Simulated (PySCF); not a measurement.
# Simulated absorption spectrum

2-chlorothiophene, C₄H₃ClS.
InChI=1S/C4H3ClS/c5-4-2-1-3-6-4/h1-3H

Method: TDDFT CAM-B3LYP/def2-SVPD, vertical, gas phase, core orbitals frozen in the response in PySCF 2.14.0, density-fitted response routines. Geometry: PBE0-D3(BJ)/def2-SVP; no solvent, vibrations or thermal averaging.

Computed states:

```csv
state,E (eV),f
S1,5.41,0.140
S2,5.89,0.084
S3,5.96,0.0001
S4,6.21,0.0001
S5,6.36,0.0002
S6,6.58,0.0061
S7,7.21,0.0005
S8,7.30,0.0033
S9,7.34,0.0022
S10,7.37,0.285
```

Each state is given a Gaussian of 0.4 eV full width at half maximum, with ε(max) = 2.175×10⁸ f / Δν̃ (Δν̃ the width in cm⁻¹). The width is an assumption, not a result. The curve ends short of the highest state used, and states not computed would add to its high-energy end.

(1) What does the envelope look like, and where are its maxima?

(2) Coming from long wavelengths, where does ε first pass 100 L mol⁻¹ cm⁻¹?

(3) On this curve, what absorbance would a 10⁻³ mol/L sample give at 222 nm over a 1 cm path?

Answers

(1) 
```tsv
E (eV)	ε (L mol⁻¹ cm⁻¹)
4.81	19
4.84	34
4.88	74
4.92	149
4.95	244
4.99	448
5.02	682
5.06	1139
5.09	1612
5.13	2440
5.17	3496
5.20	4414
5.24	5739
5.27	6740
5.31	7960
5.34	8700
5.38	9345
5.41	9525
5.45	9352
5.49	8770
5.52	8148
5.56	7218
5.59	6548
5.63	5817
5.66	5450
5.70	5228
5.73	5242
5.77	5427
5.81	5678
5.84	5828
5.88	5880
5.91	5768
5.95	5398
5.98	4971
6.02	4254
6.05	3655
6.09	2850
6.13	2110
6.16	1631
6.20	1116
6.23	825
6.27	555
6.30	427
6.34	335
6.38	307
6.41	313
6.45	342
6.48	368
6.52	400
6.55	414
6.59	417
6.62	406
6.66	375
6.70	333
6.73	300
6.77	266
```

Maxima: 229 nm (5.42 eV), ε about 9500, made up of S1 (99%); 211 nm (5.87 eV), ε about 5900, made up of S2 (96%); 189 nm (6.58 eV), ε about 420, made up of S6 (98%) (ε in L mol⁻¹ cm⁻¹; maxima over ε = 5, shares over 10%).

(2) At about 253 nm (4.90 eV), 0.51 eV below S1.

(3) 222 nm is 5.585 eV, where ε is about 6700 L mol⁻¹ cm⁻¹, so A = ε c l ≈ 6.7 (Beer–Lambert, with the gas-phase spectrum and the assumed width).

All these states lie below the vertical ionisation energy of 8.83 eV (ΔSCF).

Time and hardware: the TDDFT CAM-B3LYP/def2-SVPD run behind this (9 atoms in its input) took 51 s of wall time on one thread of Arm Neoverse V2, with a peak memory of 0.76 GiB. The host was shared with other jobs, which can slow a run.
